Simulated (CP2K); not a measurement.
# BF (SMILES [B]F) at PM6

What is the vertical electron affinity of BF at PM6? 

The calculation is run with CP2K 2026.2.

### 1 The molecule

BF has 2 atoms, charge 0, and is taken as a singlet. As SMILES, `[B]F`. The coordinates come from a PBE0-D4/def2-TZVP relaxation.

Bond lengths: B1–F2 1.263 Å.

### 2 A single-point energy at PM6

Contents of molecule.pdb:

```
HETATM    1 B    MOL A   1       0.000   0.000  -0.009  1.00  0.00           B
HETATM    2 F    MOL A   1       0.000   0.000   1.254  1.00  0.00           F
END
```

Contents of qs.inp:

```
&global
  project_name qs
  run_type ENERGY
  print_level MEDIUM
&end global

&force_eval
  method QS
  &dft
    charge 0
    multiplicity 1
    &qs
      method PM6
      eps_default 1.0E-10
      &se
        &coulomb
          cutoff [angstrom] 50
          rc_range [angstrom] 0
        &end coulomb
        &exchange
          cutoff [angstrom] 50
          rc_range [angstrom] 0
        &end exchange
      &end se
    &end qs
    &poisson
      periodic NONE
      poisson_solver ANALYTIC
    &end poisson
    &scf
      scf_guess ATOMIC
      eps_scf 1.0E-06
      max_scf 100
      &diagonalization
        algorithm STANDARD
      &end diagonalization
      &mixing
        method DIRECT_P_MIXING
        alpha 0.4
      &end mixing
    &end scf
    &print
      &moments
        periodic F
        reference COM
        max_moment 1
      &end moments
      &mo ON
        energies T
        occupation_numbers T
        ndigits 6
        &each
          qs_scf 0
        &end each
        add_last NUMERIC
      &end mo
      &hirshfeld OFF
      &end hirshfeld
    &end print
  &end dft
  ! structure
  &subsys
    &cell
      abc [angstrom] 16 16 17.3
      periodic NONE
    &end cell
    &topology
      coord_file_name molecule.pdb
      coord_file_format PDB
      conn_file_format OFF
      &center_coordinates
      &end center_coordinates
    &end topology
  &end subsys
&end force_eval
```

Started as:

```sh
$ OMP_NUM_THREADS=1 cp2k.psmp qs.inp > qs.out
```

What it wrote, cut to the lines that bear on the results:

```text
CP2K| version string:                                       CP2K version 2026.2
[...]
 GLOBAL| Method name                                                        CP2K
[...]
 GLOBAL| Run type                                                         ENERGY
[...]
                             - Atoms:                                          2
[...]
                             - Spherical basis functions:                      8
[...]
 Number of electrons:                                                         10
[...]
     1 P_Mix/Diag. 0.40E+00    0.0     1.20681708       -17.8590897340 -1.79E+01
[...]
    15 DIIS/Diag.  0.72E-07    0.0     0.00000012       -19.3236953870 -1.59E-11
  *** SCF run converged in    15 steps ***
  Core-core repulsion energy [eV]:                            164.31787984599293
  Core Hamiltonian energy [eV]:                              -882.79645565034707
  Two-electron integral energy [eV]:                          385.30816620553941
  Electronic energy [eV]:                                    -690.14237254757734
  Total energy [eV]:                                         -525.82449270158440
  Atomic reference energy [eV]:                               524.39792434323840
  Heat of formation [kcal/mol]:                               -32.89745046957059
[...]
 SE_DIPOLE| Moment [Debye]         -0.00000000      -0.00000000       0.23004684
 SE_DIPOLE| Derivative [a.u.]       0.00000000       0.00000000       0.00000000
 ENERGY| Total FORCE_EVAL ( QS ) energy [hartree]            -19.323695386954476
[...]
```

It took 0.22 s on 1 thread of Arm Neoverse V2, shared host.

### 3 The doublet anion at the same level

molecule.pdb is that of step 2.

Contents of gas.inp:

```
&GLOBAL
   PROJECT gas
   RUN_TYPE ENERGY
   PRINT_LEVEL MEDIUM
&END GLOBAL
&FORCE_EVAL
   METHOD Quickstep
   &DFT
      CHARGE -1
      MULTIPLICITY 2
      SPIN_POLARIZED T
      &QS
         METHOD PM6
         EPS_DEFAULT 1.0E-10
         &SE
            &COULOMB
               CUTOFF [angstrom] 50
               RC_RANGE [angstrom] 0
            &END COULOMB
            &EXCHANGE
               CUTOFF [angstrom] 50
               RC_RANGE [angstrom] 0
            &END EXCHANGE
         &END SE
      &END QS
      &POISSON
         PERIODIC NONE
         POISSON_SOLVER ANALYTIC
      &END POISSON
      &SCF
         SCF_GUESS ATOMIC
         EPS_SCF 1.0E-06
         MAX_SCF 100
         &DIAGONALIZATION
            ALGORITHM STANDARD
         &END DIAGONALIZATION
         &MIXING
            METHOD DIRECT_P_MIXING
            ALPHA 0.4
         &END MIXING
      &END SCF
      &PRINT
         &MOMENTS
            PERIODIC F
            REFERENCE COM
            MAX_MOMENT 1
         &END MOMENTS
         &MO ON
            ENERGIES T
            OCCUPATION_NUMBERS T
            NDIGITS 6
            &EACH
               QS_SCF 0
            &END EACH
            ADD_LAST NUMERIC
         &END MO
         &HIRSHFELD OFF
         &END HIRSHFELD
      &END PRINT
   &END DFT
   &SUBSYS
      &CELL
         ABC [angstrom] 16 16 17.3
         PERIODIC NONE
      &END CELL
      &TOPOLOGY
         COORD_FILE_NAME molecule.pdb
         COORD_FILE_FORMAT PDB
         CONN_FILE_FORMAT OFF
         &CENTER_COORDINATES
         &END CENTER_COORDINATES
      &END TOPOLOGY
   &END SUBSYS
&END FORCE_EVAL
```

Started as:

```sh
$ OMP_NUM_THREADS=1 cp2k.psmp -i gas.inp -o gas.out
```

What it wrote, cut to the lines that bear on the results:

```text
CP2K| version string:                                       CP2K version 2026.2
[...]
 GLOBAL| Method name                                                        CP2K
[...]
 GLOBAL| Run type                                                         ENERGY
[...]
                             - Atoms:                                          2
[...]
                             - Spherical basis functions:                      8
[...]
 Number of electrons:                                                          6
[...]
     1 P_Mix/Diag. 0.40E+00    0.0     0.56250000       -18.1840924829 -1.82E+01
[...]
    16 DIIS/Diag.  0.14E-06    0.0     0.00000020       -19.2924031490 -1.35E-12
  *** SCF run converged in    16 steps ***
  Core-core repulsion energy [eV]:                            164.31787984599293
  Core Hamiltonian energy [eV]:                              -900.02035981525034
  Two-electron integral energy [eV]:                          421.45898473409483
  Electronic energy [eV]:                                    -689.29086744820290
  Total energy [eV]:                                         -524.97298760220997
  Atomic reference energy [eV]:                               524.39792434323840
  Heat of formation [kcal/mol]:                               -13.26127484056980
[...]
 SE_DIPOLE| Moment [Debye]          0.00000000       0.00000000      -3.81091391
 SE_DIPOLE| Derivative [a.u.]       0.00000000       0.00000000       0.00000000
 ENERGY| Total FORCE_EVAL ( QS ) energy [hartree]            -19.292403148975581
[...]
```

It took 0.24 s on 1 thread of Arm Neoverse V2, shared host.

### 4 What came out

At PM6:

```
                                         quantity           value
                         singlet BF: total energy    -19.32370 Eh
                        singlet BF: dipole moment          0.23 D
                          singlet BF: HOMO energy        -9.39 eV
                    singlet BF: heat of formation  -32.9 kcal/mol
                      doublet anion: total energy    -19.29240 Eh
doublet anion: HOMO energy (highest over α and β)         0.78 eV
                 doublet anion: heat of formation  -13.3 kcal/mol
vertical electron affinity (to the doublet anion)       -0.852 eV
```

The anion lies 0.85 eV (82.2 kJ/mol) above the neutral: the electron isn't bound at this level. The HOMO (doublet anion) lies at positive energy, 0.78 eV: the electron is unbound at this level or held by a compact basis; values depend on the basis.
